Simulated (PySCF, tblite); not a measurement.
# C₅H₁₀O: protonation, NMR shifts

Aim: compute the protonation, NMR shifts of C₅H₁₀O (`CC(=O)C(C)C`).

Programs: tblite 0.8.0 and PySCF 2.14.0, with routines of our own; each step states its level. All values are computed. Atoms count from 0.

## 1. The starting structure

16 atoms, charge 0, multiplicity 1; geometry from: start built from the parent or by distance geometry.

## 2. Geometry optimisation with GFN2-xTB

Job settings and geometry (Å):

```
{"job": {"kind": "relax", "xc": "GFN2-xTB", "basis": "xTB"}, "charge": 0, "multiplicity": 1}
C      2.121800     0.361100     0.292800
C      0.942100    -0.414400    -0.291500
O      1.157000    -1.275000    -1.141600
C     -0.439700    -0.083700     0.250400
C     -1.399200    -1.269500     0.062500
C     -0.978100     1.168200    -0.396200
H      3.049200    -0.037400    -0.084700
H      2.114000     0.302100     1.393400
H      2.037200     1.405200    -0.011300
H     -0.354200     0.058300     1.357300
H     -1.558900    -1.466100    -1.022300
H     -2.379800    -1.064700     0.503200
H     -1.013200    -2.180500     0.519200
H     -1.015800     1.056200    -1.484800
H     -1.975400     1.431200    -0.015900
H     -0.322200     2.026900    -0.158000
```

On the command line:

```sh
OMP_NUM_THREADS=1 python redox_run.py task.json out
```

One launch serves the whole session: the jobs run in the order shown.

Log:

```text
step      E/eV     max force
  0    -540.37540    1.825
  1    -540.42698    2.305
  2    -540.45719    0.466
  3    -540.46351    0.248
  4    -540.46900    0.169
  5    -540.47219    0.187
  6    -540.47469    0.127
  7    -540.47698    0.115
  8    -540.47866    0.096
  9    -540.47968    0.083
 10    -540.48044    0.070
 11    -540.48120    0.064
 12    -540.48187    0.060
 13    -540.48232    0.055
 14    -540.48259    0.040
 15    -540.48279    0.043
 16    -540.48295    0.032
 17    -540.48304    0.025
 18    -540.48311    0.023
 19    -540.48318    0.022
 20    -540.48325    0.022
 21    -540.48332    0.019
 22    -540.48338    0.018
 23    -540.48346    0.023
 24    -540.48356    0.028
 25    -540.48367    0.030
 26    -540.48377    0.029
 27    -540.48387    0.028
 28    -540.48398    0.028
 29    -540.48410    0.024
 30    -540.48418    0.018
 31    -540.48422    0.014
 32    -540.48425    0.013
 33    -540.48428    0.015
 34    -540.48433    0.019
 35    -540.48440    0.021
 36    -540.48448    0.028
 37    -540.48462    0.035
 38    -540.48483    0.045
 39    -540.48510    0.046
 40    -540.48535    0.040
 41    -540.48552    0.033
 42    -540.48567    0.040
 43    -540.48584    0.042
 44    -540.48601    0.035
 45    -540.48616    0.026
 46    -540.48627    0.031
 47    -540.48635    0.038
 48    -540.48643    0.039
 49    -540.48651    0.028
 50    -540.48661    0.026
 51    -540.48671    0.029
 52    -540.48690    0.043
 53    -540.48713    0.052
 54    -540.48740    0.041
 55    -540.48766    0.038
 56    -540.48792    0.034
 57    -540.48812    0.037
 58    -540.48823    0.036
 59    -540.48838    0.038
 60    -540.48849    0.031
 61    -540.48873    0.026
 62    -540.48890    0.033
 63    -540.48917    0.039
 64    -540.48941    0.053
 65    -540.48976    0.062
 66    -540.49024    0.068
 67    -540.49075    0.084
 68    -540.49169    0.069
 69    -540.49263    0.062
 70    -540.49342    0.058
 71    -540.49422    0.062
 72    -540.49424    0.121
 73    -540.49498    0.061
 74    -540.49529    0.049
 75    -540.49577    0.052
 76    -540.49596    0.040
 77    -540.49614    0.030
 78    -540.49629    0.026
 79    -540.49640    0.016
 80    -540.49646    0.017
 81    -540.49648    0.011
 82    -540.49650    0.008
```

Step by step: (not every step is listed)

| step | energy from step 0 (eV) | largest force (eV/Å) |
| --- | --- | --- |
| 0 | 0.0000 | 1.8247 |
| 1 | -0.0516 | 2.3045 |
| 2 | -0.0818 | 0.4659 |
| 3 | -0.0881 | 0.2476 |
| 4 | -0.0936 | 0.1689 |
| 5 | -0.0968 | 0.1869 |
| 6 | -0.0993 | 0.1272 |
| 7 | -0.1016 | 0.1151 |
| 8 | -0.1033 | 0.0962 |
| 14 | -0.1072 | 0.0403 |
| 20 | -0.1078 | 0.0221 |
| 26 | -0.1084 | 0.0287 |
| 32 | -0.1088 | 0.0131 |
| 38 | -0.1094 | 0.0452 |
| 44 | -0.1106 | 0.0350 |
| 50 | -0.1112 | 0.0258 |
| 56 | -0.1125 | 0.0336 |
| 62 | -0.1135 | 0.0327 |
| 68 | -0.1163 | 0.0688 |
| 74 | -0.1199 | 0.0488 |
| 77 | -0.1207 | 0.0302 |
| 78 | -0.1209 | 0.0261 |
| 79 | -0.1210 | 0.0156 |
| 80 | -0.1211 | 0.0167 |
| 81 | -0.1211 | 0.0110 |
| 82 | -0.1211 | 0.0075 |

Distances of close pairs at the start and the end, largest changes first:

| bond | before (Å) | after (Å) | change (Å) |
| --- | --- | --- | --- |
| C4–H10 | 1.114 | 1.087 | -0.027 |
| C3–C5 | 1.508 | 1.533 | +0.025 |
| C3–H9 | 1.119 | 1.094 | -0.025 |
| C1–O2 | 1.229 | 1.204 | -0.025 |
| C0–C1 | 1.528 | 1.508 | -0.020 |
| C5–H15 | 1.106 | 1.088 | -0.019 |
| C0–H7 | 1.102 | 1.089 | -0.013 |
| C5–H14 | 1.099 | 1.088 | -0.012 |

The next job starts from the end point, and lists it.

## 3. Vibrational analysis with GFN2-xTB

Job settings and geometry (Å):

```
{"job": {"kind": "ir", "xc": "GFN2-xTB", "basis": "xTB"}, "charge": 0, "multiplicity": 1}
C      2.096417     0.304965     0.349598
C      0.936689    -0.378871    -0.330522
O      1.077729    -1.109308    -1.276994
C     -0.428045    -0.056376     0.263590
C     -1.372946    -1.246134     0.121630
C     -0.980152     1.160364    -0.488503
H      2.992915     0.228057    -0.260088
H      2.275849    -0.187561     1.304440
H      1.865790     1.348648     0.547186
H     -0.308468     0.203395     1.319958
H     -1.425857    -1.550833    -0.920469
H     -2.370520    -0.982029     0.463941
H     -1.014232    -2.090533     0.705909
H     -1.091168     0.923425    -1.544091
H     -1.954117     1.434572    -0.089535
H     -0.315079     2.016106    -0.393631
```

Log:

```text
mode    cm-1     km/mol
  1      49.6      3.38
  2     122.2      0.82
  3     178.6      0.01
  4     204.2      0.62
  5     221.2      2.19
  6     275.2      3.01
  7     323.9      0.80
  8     432.7      1.81
  9     579.7      3.14
 10     596.1      7.88
 11     781.5      7.80
 12     939.0      3.82
 13     944.0      0.16
 14     969.7     19.38
 15     980.1     13.75
 16    1002.4      6.60
 17    1099.5     53.75
 18    1134.7     16.06
 19    1143.4     67.84
 20    1184.9     20.76
 21    1285.8      9.49
 22    1324.9      9.19
 23    1366.0     33.58
 24    1401.6      3.40
 25    1414.9      2.44
 26    1453.0      9.06
 27    1461.0      9.12
 28    1487.2      2.02
 29    1491.0      1.14
 30    1498.8      6.40
 31    1502.8      6.74
 32    1777.3    292.18
 33    2942.5     39.00
 34    3015.2      7.13
 35    3028.0     22.20
 36    3033.5     20.39
 37    3036.5     45.76
 38    3039.1     13.72
 39    3039.3     30.28
 40    3043.2     28.93
 41    3051.4     23.23
 42    3053.7     20.26
ZPE 364.318  H(298)-E 387.674  G(298)-E 281.888 kJ/mol  S 354.81 J/(mol K)
```

The strongest bands and the atoms that carry them (share of the mass-weighted mode):

| cm⁻¹ | km/mol | atoms |
| --- | --- | --- |
| 1100 | 53.8 | H9 18 %, C3 13 %, C1 12 %, H14 11 % |
| 1143 | 67.8 | C1 29 %, C3 15 %, H6 12 %, H9 10 % |
| 1366 | 33.6 | H7 29 %, H8 27 %, H6 22 %, C0 20 % |
| 1777 | 292.2 | C1 62 %, O2 37 % |
| 2942 | 39.0 | H9 92 % |
| 3036 | 45.8 | H12 39 %, H11 35 % |
| 3039 | 30.3 | H11 48 %, H12 38 % |
| 3043 | 28.9 | H13 76 % |

## 4. Relaxing the molecule at PBE0-D3(BJ)/def2-SVP

Settings changed since step 3:

```diff
@@ -1,2 +1,2 @@
-{"job": {"kind": "ir", "xc": "GFN2-xTB", "basis": "xTB"}, "charge": 0, "multiplicity": 1}
+{"job": {"xc": "PBE0", "basis": "def2-SVP", "d3": "d3bj", "grid": 1, "kind": "geom"}, "charge": 0, "multiplicity": 1}
 C      2.096417     0.304965     0.349598
```

Log:

```text
step   0  E = -271.27089039  max force = 0.012829
step   1  E = -271.27234437  max force = 0.002501
step   2  E = -271.27237724  max force = 0.000213
step   3  E = -271.27238843  max force = 0.000499
step   4  E = -271.27241264  max force = 0.001926
step   5  E = -271.27243970  max force = 0.001130
step   6  E = -271.27246672  max force = 0.000296
step   7  E = -271.27247432  max force = 0.000499
step   8  E = -271.27248338  max force = 0.000363
optimisation converged
```

Run time: 48 s. Hardware: 1 thread of Arm Neoverse V2, shared host; peak memory 0.58 GiB.

Along the way:

| step | energy from step 0 (eV) | largest force component (eV/Å) |
| --- | --- | --- |
| 0 | 0.0000 | 0.6597 |
| 1 | -0.0396 | 0.1286 |
| 2 | -0.0405 | 0.0110 |
| 3 | -0.0408 | 0.0257 |
| 4 | -0.0414 | 0.0990 |
| 5 | -0.0422 | 0.0581 |
| 6 | -0.0429 | 0.0152 |
| 7 | -0.0431 | 0.0257 |
| 8 | -0.0433 | 0.0187 |

Distances of close pairs at the start and the end, largest changes first:

| bond | before (Å) | after (Å) | change (Å) |
| --- | --- | --- | --- |
| C5–H13 | 1.088 | 1.101 | +0.014 |
| C0–H8 | 1.087 | 1.101 | +0.014 |
| C0–H7 | 1.089 | 1.103 | +0.014 |
| C4–H11 | 1.087 | 1.100 | +0.013 |
| C5–H15 | 1.088 | 1.101 | +0.013 |
| C5–H14 | 1.088 | 1.101 | +0.013 |
| C4–H10 | 1.087 | 1.100 | +0.013 |
| C4–H12 | 1.088 | 1.100 | +0.013 |

The end geometry stands in the next job.

| at the end point | value |
| --- | --- |
| point group (found at 0.08 Å tolerance) | C1 |
| rotational constants (GHz, main isotopes) | 4.766, 2.858, 2.247 |
| dipole moment (D) | 2.70 |

## 5. Harmonic vibrations (C₅H₁₀O): PBE0-D3(BJ)/def2-SVP

Job settings and geometry (Å):

```
{"job": {"xc": "PBE0", "basis": "def2-SVP", "d3": "d3bj", "grid": 2, "kind": "hessian"}, "charge": 0, "multiplicity": 1}
C      2.065635     0.505615     0.356639
C      0.974301    -0.265127    -0.342993
O      1.193968    -0.924803    -1.330568
C     -0.427883    -0.159871     0.247724
C     -1.247809    -1.400449    -0.066482
C     -1.090348     1.108735    -0.299404
H      2.972416     0.519681    -0.260835
H      2.290500     0.014895     1.318272
H      1.747231     1.532828     0.590986
H     -0.323198    -0.044511     1.341826
H     -1.301102    -1.552642    -1.154361
H     -2.270775    -1.303710     0.327502
H     -0.794867    -2.303796     0.368882
H     -1.192873     1.043621    -1.394124
H     -2.096532     1.232549     0.129125
H     -0.513389     2.016837    -0.065808
```

Log:

```text
coarse grid: 12720 points
cycle   1  E = -271.0902023938  dE =  5.090e-01  |g| = 7.918e-01  |ddm| = 3.883e+00
cycle   2  E = -270.7224171214  dE =  3.678e-01  |g| = 1.576e+00  |ddm| = 3.454e+00
cycle   3  E = -271.2191860587  dE = -4.968e-01  |g| = 1.677e-01  |ddm| = 2.699e+00
cycle   4  E = -271.2258146831  dE = -6.629e-03  |g| = 5.220e-02  |ddm| = 2.107e-01
cycle   5  E = -271.2264514355  dE = -6.368e-04  |g| = 9.536e-03  |ddm| = 5.818e-02
cycle   6  E = -271.2264706351  dE = -1.920e-05  |g| = 3.431e-03  |ddm| = 1.184e-02
cycle   7  E = -271.2264732372  dE = -2.602e-06  |g| = 7.881e-04  |ddm| = 5.202e-03
final grid: 120968 points
cycle   8  E = -271.2724369575  dE = -1.944e-05  |g| = 1.151e-02  |ddm| = 3.181e-02
cycle   9  E = -271.2723730237  dE =  6.393e-05  |g| = 2.125e-02  |ddm| = 3.031e-02
cycle  10  E = -271.2724650213  dE = -9.200e-05  |g| = 2.379e-03  |ddm| = 2.189e-02
cycle  11  E = -271.2724662805  dE = -1.259e-06  |g| = 1.280e-04  |ddm| = 2.554e-03
cycle  12  E = -271.2724662838  dE = -3.229e-09  |g| = 6.948e-05  |ddm| = 2.919e-04
cycle  13  E = -271.2724662849  dE = -1.198e-09  |g| = 1.372e-05  |ddm| = 9.112e-05
cycle  14  E = -271.2724662850  dE = -4.991e-11  |g| = 2.663e-06  |ddm| = 1.913e-05
converged SCF energy = -271.2724662850

mode    cm-1
  1      46.2
  2     127.8
  3     213.2
  4     231.1
  5     244.0
  6     293.9
  7     333.8
  8     438.1
  9     599.5
 10     608.8
 11     751.1
 12     916.1
 13     925.4
 14     955.9
 15     966.5
 16    1005.7
 17    1113.8
 18    1146.5
 19    1167.0
 20    1211.6
 21    1316.6
 22    1349.2
 23    1374.3
 24    1394.7
 25    1399.4
 26    1429.2
 27    1446.4
 28    1455.3
 29    1457.9
 30    1473.2
 31    1485.7
 32    1866.1
 33    3051.9
 34    3052.7
 35    3058.4
 36    3061.8
 37    3146.6
 38    3150.7
 39    3152.4
 40    3156.1
 41    3167.4
 42    3197.1
ZPE 370.478  H(298)-E 393.378  G(298)-E 288.699 kJ/mol  S 351.09 J/(mol K)
```

It took 5.6 min on 1 thread of Arm Neoverse V2, shared host; peak memory 1.9 GiB.

Zero-point energy 370.48 kJ/mol (xTB gave 364.32).

## 6. Single point (C₅H₁₀O): wB97X-D3(BJ)/def2-TZVP

Geometry: PBE0-D3(BJ)/def2-SVP.

Settings changed since step 5:

```diff
@@ -1,2 +1,2 @@
-{"job": {"xc": "PBE0", "basis": "def2-SVP", "d3": "d3bj", "grid": 2, "kind": "hessian"}, "charge": 0, "multiplicity": 1}
+{"job": {"kind": "sp", "xc": "wB97X", "basis": "def2-TZVP", "d3": "d3bj", "grid": 2}, "charge": 0, "multiplicity": 1}
 C      2.065635     0.505615     0.356639
```

Log:

```text
coarse grid: 12720 points
cycle   1  E = -271.8849052429  dE =  8.098e-01  |g| = 8.203e-01  |ddm| = 2.750e+00
cycle   2  E = -271.7686853150  dE =  1.162e-01  |g| = 1.217e+00  |ddm| = 2.059e+00
cycle   3  E = -272.0244018470  dE = -2.557e-01  |g| = 5.069e-02  |ddm| = 1.402e+00
cycle   4  E = -272.0251121763  dE = -7.103e-04  |g| = 2.818e-02  |ddm| = 9.983e-02
cycle   5  E = -272.0253218074  dE = -2.096e-04  |g| = 6.575e-03  |ddm| = 3.421e-02
cycle   6  E = -272.0253395451  dE = -1.774e-05  |g| = 2.100e-03  |ddm| = 1.842e-02
cycle   7  E = -272.0253416475  dE = -2.102e-06  |g| = 8.547e-04  |ddm| = 8.064e-03
final grid: 120968 points
cycle   8  E = -272.0119012763  dE = -5.543e-05  |g| = 5.146e-03  |ddm| = 4.781e-02
cycle   9  E = -272.0118996665  dE =  1.610e-06  |g| = 6.204e-03  |ddm| = 7.597e-03
cycle  10  E = -272.0119061538  dE = -6.487e-06  |g| = 6.114e-04  |ddm| = 4.540e-03
cycle  11  E = -272.0119062189  dE = -6.507e-08  |g| = 2.226e-04  |ddm| = 6.790e-04
cycle  12  E = -272.0119062314  dE = -1.249e-08  |g| = 2.347e-05  |ddm| = 3.467e-04
cycle  13  E = -272.0119062317  dE = -2.980e-10  |g| = 9.874e-06  |ddm| = 1.039e-04
converged SCF energy = -272.0119062317
```

It took 13 s on 1 thread of Arm Neoverse V2, shared host; peak memory 1.1 GiB.

## 7. Optimising the geometry with GFN2-xTB

This step treats C₅H₁₁O+, `CC(=[OH+])C(C)C`.

Job settings and geometry (Å):

```
{"job": {"kind": "relax", "xc": "GFN2-xTB", "basis": "xTB"}, "charge": 1, "multiplicity": 1}
C      2.081900     0.499500     0.351400
C      0.963600    -0.256500    -0.366000
O      1.211400    -0.932400    -1.327400
C     -0.430400    -0.145200     0.227100
C     -1.251000    -1.404300    -0.055100
C     -1.101300     1.107000    -0.308200
H      2.972800     0.525500    -0.271800
H      2.301900     0.023900     1.323300
H      1.756200     1.526000     0.589800
H     -0.332600    -0.047200     1.347100
H     -1.308000    -1.556600    -1.161200
H     -2.279200    -1.310400     0.327400
H     -0.806000    -2.301500     0.385500
H     -1.185500     1.041700    -1.403000
H     -2.104000     1.249500     0.129600
H     -0.519800     2.018700    -0.044800
H      1.072100    -1.190300     0.156900
```

Log:

```text
step      E/eV     max force
  0    -538.37293    4.816
  1    -538.57793    2.847
  2    -538.69120    0.928
  3    -538.72881    0.818
  4    -538.76222    1.025
  5    -538.83088    0.679
  6    -538.85213    0.707
  7    -538.97425    2.175
  8    -539.12722    4.264
  9    -539.23443    5.911
 10    -539.37283    6.370
 11    -539.89483    6.276
 12    -540.30577    4.882
 13    -540.94520    4.397
 14    -541.45776    2.346
 15    -541.71744    1.920
 16    -542.00714    1.427
 17    -542.20019    0.964
 18    -542.25967    0.918
 19    -542.29554    1.022
 20    -542.32853    0.245
 21    -542.34055    0.182
 22    -542.34741    0.172
 23    -542.35526    0.229
 24    -542.36159    0.228
 25    -542.36719    0.181
 26    -542.37176    0.163
 27    -542.37644    0.164
 28    -542.38156    0.213
 29    -542.38658    0.181
 30    -542.39025    0.123
 31    -542.39257    0.107
 32    -542.39402    0.103
 33    -542.39494    0.087
 34    -542.39554    0.048
 35    -542.39595    0.042
 36    -542.39637    0.055
 37    -542.39684    0.069
 38    -542.39723    0.052
 39    -542.39746    0.033
 40    -542.39761    0.030
 41    -542.39777    0.038
 42    -542.39801    0.051
 43    -542.39829    0.044
 44    -542.39852    0.037
 45    -542.39868    0.029
 46    -542.39883    0.038
 47    -542.39899    0.050
 48    -542.39918    0.046
 49    -542.39937    0.057
 50    -542.39956    0.052
 51    -542.39978    0.037
 52    -542.40008    0.061
 53    -542.40049    0.069
 54    -542.40093    0.074
 55    -542.40128    0.073
 56    -542.40158    0.055
 57    -542.40187    0.056
 58    -542.40219    0.061
 59    -542.40251    0.066
 60    -542.40276    0.051
 61    -542.40292    0.029
 62    -542.40303    0.027
 63    -542.40313    0.025
 64    -542.40323    0.031
 65    -542.40334    0.028
 66    -542.40346    0.034
 67    -542.40362    0.034
 68    -542.40379    0.027
 69    -542.40391    0.019
 70    -542.40399    0.019
 71    -542.40405    0.020
 72    -542.40413    0.023
 73    -542.40424    0.028
 74    -542.40436    0.028
 75    -542.40445    0.026
 76    -542.40453    0.021
 77    -542.40461    0.018
 78    -542.40469    0.016
 79    -542.40474    0.014
 80    -542.40479    0.016
 81    -542.40485    0.018
 82    -542.40491    0.017
 83    -542.40497    0.017
 84    -542.40501    0.016
 85    -542.40505    0.018
 86    -542.40513    0.023
 87    -542.40525    0.028
 88    -542.40539    0.028
 89    -542.40549    0.018
 90    -542.40554    0.014
 91    -542.40558    0.014
 92    -542.40562    0.014
 93    -542.40566    0.013
 94    -542.40568    0.012
 95    -542.40571    0.010
 96    -542.40574    0.014
 97    -542.40577    0.015
 98    -542.40580    0.016
 99    -542.40583    0.013
100    -542.40586    0.012
101    -542.40590    0.013
102    -542.40593    0.013
103    -542.40596    0.012
104    -542.40598    0.011
105    -542.40601    0.015
106    -542.40605    0.015
107    -542.40608    0.011
108    -542.40610    0.010
109    -542.40611    0.011
110    -542.40613    0.010
111    -542.40615    0.010
```

The steps of the relaxation: (not every step is listed)

| step | energy from step 0 (eV) | largest force (eV/Å) |
| --- | --- | --- |
| 0 | 0.0000 | 4.8163 |
| 1 | -0.2050 | 2.8466 |
| 2 | -0.3183 | 0.9277 |
| 3 | -0.3559 | 0.8177 |
| 4 | -0.3893 | 1.0248 |
| 5 | -0.4579 | 0.6787 |
| 6 | -0.4792 | 0.7069 |
| 7 | -0.6013 | 2.1753 |
| 8 | -0.7543 | 4.2640 |
| 17 | -3.8273 | 0.9636 |
| 26 | -3.9988 | 0.1627 |
| 35 | -4.0230 | 0.0417 |
| 44 | -4.0256 | 0.0366 |
| 53 | -4.0276 | 0.0687 |
| 62 | -4.0301 | 0.0267 |
| 71 | -4.0311 | 0.0198 |
| 80 | -4.0319 | 0.0159 |
| 89 | -4.0326 | 0.0177 |
| 98 | -4.0329 | 0.0158 |
| 106 | -4.0331 | 0.0148 |
| 107 | -4.0331 | 0.0109 |
| 108 | -4.0332 | 0.0100 |
| 109 | -4.0332 | 0.0106 |
| 110 | -4.0332 | 0.0105 |
| 111 | -4.0332 | 0.0095 |

Close pairs (by a distance rule), those that changed most:

| bond | before (Å) | after (Å) | change (Å) |
| --- | --- | --- | --- |
| C1–H16 | 1.076 | 1.910 | +0.835 |
| O2–H16 | 1.513 | 0.982 | -0.531 |
| C1–O2 | 1.201 | 1.269 | +0.068 |
| C0–C1 | 1.529 | 1.461 | -0.067 |
| C1–C3 | 1.519 | 1.476 | -0.043 |
| C3–H9 | 1.129 | 1.094 | -0.035 |
| C3–C5 | 1.518 | 1.552 | +0.034 |
| C4–H10 | 1.118 | 1.090 | -0.028 |

The next job starts from the end point, and lists it.

[end of part 1 of 4]
